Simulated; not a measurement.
Input file:

```yaml
crystal:
  periodic: [false, false, false]
  atoms:
    - {symbol: Be, position_ang: [0.000000, 0.000000, 0.000000]}
    - {symbol: Na, position_ang: [0.000000, 0.000000, 3.138000]}
basis:
  gaussian: {orbitals: cc-pVDZ}
total_charge: -1
magnetization: {spin_polarized: true, initial_magnetization: 2}
correlation: {method: ccsdt_q_b, electrons: outside_noble_gas}
scf: {lower_state_search: full}
```

```sh
$ dft run in.yaml --threads 1 --pin off --events-out ev --progress --plain --max-ram 2393MiB
```

Log:

```
569 factors; integrals over basis functions are off by at most 1.5e-7 eV
mean field evaluation 1: about -4798.8225 eV, gradient 6.0e0 eV
mean field evaluation 2: about -4798.8345 eV, gradient 6.0e0 eV
mean field evaluation 4: about -4800.3567 eV, gradient 1.2e0 eV
mean field evaluation 8: about -4800.4552 eV, gradient 3.0e-1 eV
mean field evaluation 16: about -4800.5005 eV, gradient 7.0e-2 eV
mean field evaluation 32: about -4800.5041 eV, gradient 1.9e-4 eV
mean field evaluation 64: about -4800.4664 eV, gradient 2.7e-1 eV
mean field evaluation 96: about -4800.4985 eV, gradient 7.2e-2 eV
mean field evaluation 128: about -4800.5924 eV, gradient 9.3e-4 eV
mean field evaluation 160: about -4800.4927 eV, gradient 2.0e-1 eV
...
cycle  14  -1.55158132 eV  change   -2.1e-5 eV  update   4.5e-5
cycle  15  -1.55160323 eV  change   -2.2e-5 eV  update   2.7e-5
cycle  16  -1.55160268 eV  change    5.5e-7 eV  update   1.7e-5
cycle  17  -1.55160192 eV  change    7.6e-7 eV  update   9.4e-6
cycle  18  -1.55160095 eV  change    9.7e-7 eV  update   5.8e-6
cycle  19  -1.55160167 eV  change   -7.2e-7 eV  update   3.6e-6
cycle  20  -1.55160309 eV  change   -1.4e-6 eV  update   1.8e-6
cycle  21  -1.55160303 eV  change    5.6e-8 eV  update   9.7e-7
cycle  22  -1.55160287 eV  change    1.7e-7 eV  update   6.7e-7
cycle  23  -1.55160274 eV  change    1.3e-7 eV  update   4.5e-7
perturbative correction -0.00190128 eV, -0.0000698706 hartree
Total energy: -4802.05759857 eV, -176.4723617959 hartree
```

Ran on 1 thread of Arm Neoverse V1, shared host: 8.5 s wall, 0.1 GiB peak host memory.
